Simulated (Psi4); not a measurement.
**C2H3O (SMILES [CH2]C=O): UHF-3c/MINIX**

Aim: the electrostatic solvation energy at fixed shape (ddPCM, cyclohexane) of C2H3O at UHF-3c/MINIX, from 2 runs. 

Program for the calculation: Psi4 1.11.

5 further runs of the same task are left out: 1 that didn't finish, 4 set aside as unsound or not needed.

### 1 The structure to begin with

C2H3O: 6 atoms, total charge 0, spin state doublet. As SMILES, `[CH2]C=O`. The shape is that of a PBE0-D4/def2-TZVP optimisation.

Bond lengths: C1–C2 1.420 Å, C2–O3 1.226 Å, C1–H4 1.083 Å, C1–H5 1.083 Å, C2–H6 1.106 Å. Angles: C1–C2–O3 123.0°, C1–C2–H6 116.8°, O3–C2–H6 120.2°, C2–C1–H4 119.2°, C2–C1–H5 121.2°, H4–C1–H5 119.6°.

### 2 Energy and one-electron properties at UHF-3c/MINIX

Input file job.json:

```json
{
 "schema_name": "qcschema_input",
 "schema_version": 1,
 "molecule": {
  "schema_name": "qcschema_molecule",
  "schema_version": 2,
  "symbols": ["C", "C", "O", "H", "H", "H"],
  "geometry": [-0.91292669, 0.4333142, -0.91103696, 0.93087909, -0.43463701, 0.83544792, 0.49454133, -2.05828969, 2.4301878, -2.79906234, -0.36093769, -0.85056573, -0.46449468, 1.87177373, -2.29715108, 2.83062076, 0.42802297, 0.70600168],
  "molecular_charge": 0,
  "molecular_multiplicity": 2,
  "fix_symmetry": "c1"
 },
 "driver": "energy",
 "model": {
  "method": "hf-3c",
  "basis": "(auto)"
 },
 "keywords": {
  "reference": "uks",
  "scf_type": "pk",
  "scf_properties": ["MULTIPOLE(3)", "MAYER_INDICES", "DIPOLE"]
 }
}
```

On the command line:

```
$ psi4 --qcschema job.json -n 1 --memory 1600MB
```

stdout:

```text
[...]
  Running in c1 symmetry.
[...]
  Nuclear repulsion =   63.819195286581454
[...]
  Multiplicity = 2
[...]
  Nalpha       = 12
  Nbeta        = 11
[...]
    Number of basis functions: 18
[...]
   @UKS iter   1:  -151.13052905368954   -1.55339e+00   2.33297e-02 DIIS/ADIIS
[...]
   @UKS iter  12:  -151.30202811011208   -8.11664e-09   8.61284e-07 DIIS
[...]
   @S^2 Observed:                9.923297459E-01
[...]
    Orbital Energies [Eh]
    ---------------------
    Alpha Occupied:
       1A    -20.396559     2A    -11.266830     3A    -11.188128
       4A     -1.438716     5A     -1.034306     6A     -0.787819
       7A     -0.688294     8A     -0.628395     9A     -0.621945
      10A     -0.568514    11A     -0.445278    12A     -0.427718
    Alpha Virtual:
      13A      0.243856    14A      0.613805    15A      0.624337
      16A      0.684997    17A      0.804931    18A      0.954198
    Beta Occupied:
[...]
  @UKS Final Energy:  -151.30202811011208
   => Energetics <=
    Nuclear Repulsion Energy =             63.8191952865814542
    One-Electron Energy =                -331.9346661059026360
    Two-Electron Energy =                 116.8705886260329976
    Total Energy =                       -151.3020281101120759
  UHF NO Occupations:
  HONO-2 :   10  A 1.9974576
  HONO-1 :   11  A 1.8770322
[...]
 Multipole Moments:
 ------------------------------------------------------------------------------------
     Multipole            Electronic (a.u.)      Nuclear  (a.u.)        Total (a.u.)
 ------------------------------------------------------------------------------------
 L = 1.  Multiply by 2.5417464519 to convert [e a0] to [Debye]
 Dipole X            :          0.4927869           -0.4799883            0.0127986
 Dipole Y            :         -1.4259983            2.0303630            0.6043648
 Dipole Z            :          1.7775200           -2.4354755           -0.6579554
 Magnitude           :                                                    0.8934909
[...]
```

The result, in JSON:

```text
{
 "driver": "energy",
 "model": {
  "method": "hf-3c",
  "basis": "(auto)"
 },
 "success": true,
 "return_result": -151.30202811011208,
 "properties": {
  "calcinfo_nbasis": 18,
  "calcinfo_nmo": 18,
  "calcinfo_nalpha": 12,
  "calcinfo_nbeta": 11,
  "calcinfo_natom": 6,
  "nuclear_repulsion_energy": 63.819195286581454,
  "return_energy": -151.30202811011208,
  "scf_one_electron_energy": -331.93466610590264,
  "scf_two_electron_energy": 116.870588626033,
  "scf_dispersion_correction_energy": -0.05714591682391448,
  "scf_dipole_moment": [0.012798636825985699, 0.6043647773783762, -0.6579554322800107],
  "scf_total_energy": -151.30202811011208,
  "scf_iterations": 12
 }
}
```

It took 3.9 s on 1 thread of AMD EPYC 7R43 (Zen 3), shared host; peak memory 0.18 GiB.

### 3 The charge distribution at UHF-3c/MINIX (ddPCM cyclohexane)

Input file c2h3o.dat:

```
memory 1600 mb

molecule {
  0 2
  C
  C 1 1.420244
  O 2 1.226257 1 123.029
  H 1 1.083457 2 119.22229 3 0.00638
  H 1 1.083402 4 119.62554 2 -179.99155
  H 2 1.106215 3 120.19056 1 -179.99925
  symmetry c1
}

set {
  reference     uks
  scf_type      pk
  ddx           true
  ddx_model     pcm
  ddx_solvent   cyclohexane
  ddx_radii_set bondi
}

energy_value, wavefunction = energy("hf-3c", return_wfn=True)
oeprop(wavefunction, "MULTIPOLE(3)", "MAYER_INDICES", "DIPOLE")
```

On the command line:

```
$ psi4 -i c2h3o.dat -o c2h3o.out -n 1
```

c2h3o.out:

```text
[...]
  Running in c1 symmetry.
[...]
  Nuclear repulsion =   63.819197854670485
[...]
  Multiplicity = 2
[...]
  Nalpha       = 12
  Nbeta        = 11
[...]
    Number of basis functions: 18
[...]
   @UKS iter   1:  -151.14416194956590   -1.56703e+00   2.23426e-02 ADIIS/DIIS
[...]
   @UKS iter  11:  -151.30375464966298   -1.96579e-09   7.44915e-07 DIIS
[...]
   @S^2 Observed:                9.886971930E-01
[...]
    Orbital Energies [Eh]
    ---------------------
    Alpha Occupied:
       1A    -20.394844     2A    -11.266433     3A    -11.185568
       4A     -1.439651     5A     -1.032108     6A     -0.786701
       7A     -0.687608     8A     -0.628617     9A     -0.623428
      10A     -0.566718    11A     -0.445776    12A     -0.425276
    Alpha Virtual:
      13A      0.244204    14A      0.616561    15A      0.628043
      16A      0.686829    17A      0.806446    18A      0.955646
    Beta Occupied:
[...]
  @UKS Final Energy:  -151.30375464966298
   => Energetics <=
    Nuclear Repulsion Energy =             63.8191978546704846
    One-Electron Energy =                -331.9749130983999521
    Two-Electron Energy =                 116.9109034687666053
    DD Solvation Energy =                 -0.0017969266175344
    Total Energy =                       -151.3037546496629773
  UHF NO Occupations:
  HONO-2 :   10  A 1.9974779
[...]
 Multipole Moments:
 ------------------------------------------------------------------------------------
     Multipole            Electronic (a.u.)      Nuclear  (a.u.)        Total (a.u.)
 ------------------------------------------------------------------------------------
 L = 1.  Multiply by 2.5417464519 to convert [e a0] to [Debye]
 Dipole X            :          0.0000827           -0.0001119           -0.0000292
 Dipole Y            :         -1.2361019            1.9165629            0.6804611
 Dipole Z            :          1.9242095           -2.5712045           -0.6469950
 Magnitude           :                                                    0.9389514
[...]
```

Run time: 6.9 s. Hardware: 1 thread of AMD EPYC 7R43 (Zen 3), shared host; peak memory 0.2 GiB.

### 4 What came out

Level: UHF-3c/MINIX.

| quantity | value |
| --- | --- |
| gas phase: total energy | -151.30203 Eh |
| gas phase: dipole moment | 2.27 D |
| gas phase: HOMO energy (highest over α and β) | -11.36 eV |
| gas phase: LUMO energy (lowest over α and β) | 3.96 eV |
| gas phase: ⟨S²⟩ | 0.992 |
| ddPCM, cyclohexane: total energy | -151.30375 Eh |
| ddPCM, cyclohexane: dipole moment | 2.39 D |
| ddPCM, cyclohexane: HOMO energy (highest over α and β) | -11.39 eV |
| ddPCM, cyclohexane: LUMO energy (lowest over α and β) | 3.96 eV |
| ddPCM, cyclohexane: solvent term in the energy | -4.7 kJ/mol |
| ddPCM, cyclohexane: ⟨S²⟩ | 0.989 |
| energy change from gas to solvent at fixed shape | -0.047 eV |

What this shows: The solvent model (ddPCM, cyclohexane) lowers the energy by 0.05 eV (−1.1 kcal/mol) at the same shape. It holds the electrostatic part alone, without cavity or dispersion terms. ⟨S²⟩ (gas phase) is 0.99 where a pure doublet has 0.75: the reference is spin-contaminated. ⟨S²⟩ (ddPCM, cyclohexane) is 0.99 where a pure doublet has 0.75: the reference is spin-contaminated.
